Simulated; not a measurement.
Reactions of C₃H₇N, SMILES `NC1CC1`.

Isolated molecules relaxed with PBE0-D4/def2-TZVP; ΔE leaves out vibrations. CCSD(T)/CBS is the MP2 limit (def2-TZVPP, def2-QZVPP) plus CCSD(T) − MP2 in def2-TZVPP, frozen cores. This one scheme is used for every species, atoms too. Functionals use def2-TZVPP. Open shells (•) are unrestricted, without spin–orbit coupling. Spin–orbit coupling would lower the free atoms: a little for C. Each species was taken in one conformer, which may not be the lowest.

```json
{"reaction": "`NC1CC1` → `C=CCN`", "B97M-V (kJ/mol)": "-1", "LDA (SPW92) (kJ/mol)": "18", "r2SCAN-D4 (kJ/mol)": "-1"}
{"reaction": "`NC1CC1` + `C#N` → `N#CC1CC1` + NH₃", "B97M-V (kJ/mol)": "-73", "LDA (SPW92) (kJ/mol)": "-69", "r2SCAN-D4 (kJ/mol)": "-72"}
{"reaction": "`NC1CC1` → `C/C=N/C`", "B97M-V (kJ/mol)": "-36", "LDA (SPW92) (kJ/mol)": "-14", "r2SCAN-D4 (kJ/mol)": "-34"}
{"reaction": "`NC1CC1` → 3 C• + 7 H• + N•", "B97M-V (kJ/mol)": "4284", "LDA (SPW92) (kJ/mol)": "4915", "r2SCAN-D4 (kJ/mol)": "4280"}
{"reaction": "`NC1CC1` → `C=CNC`", "B97M-V (kJ/mol)": "-8", "LDA (SPW92) (kJ/mol)": "-1", "r2SCAN-D4 (kJ/mol)": "-12"}
{"reaction": "`NC1CC1` + H–F → `FC1CC1` + NH₃", "B97M-V (kJ/mol)": "5", "LDA (SPW92) (kJ/mol)": "18", "r2SCAN-D4 (kJ/mol)": "9"}
```

Problem. Give the CCSD(T)/CBS values in the same order. (An estimate is asked.)

Solution. The program gave: -13, -65, -36, 4270, -10, 23 kJ/mol.

Largest T1 diagnostic: 0.014, for `C#N`.

Wall times of runs on species here (2 to 11 atoms): PBE0-D4/def2-TZVPP single point (9 runs), 0.15 to 3 s each; B97M-V/def2-TZVPP single point (9 runs), 0.45 to 12 s each; MP2/def2-QZVPP single point (5 runs), 12 to 30 s each; PBE0-D4/def2-TZVP vibrational analysis (9 runs), 1.2 s to 2.5 min each. They ran on 2 to 4 threads of various AMD EPYC and Arm Neoverse processors (where recorded). Some hosts were shared, so the times are rough. The program was a development build.
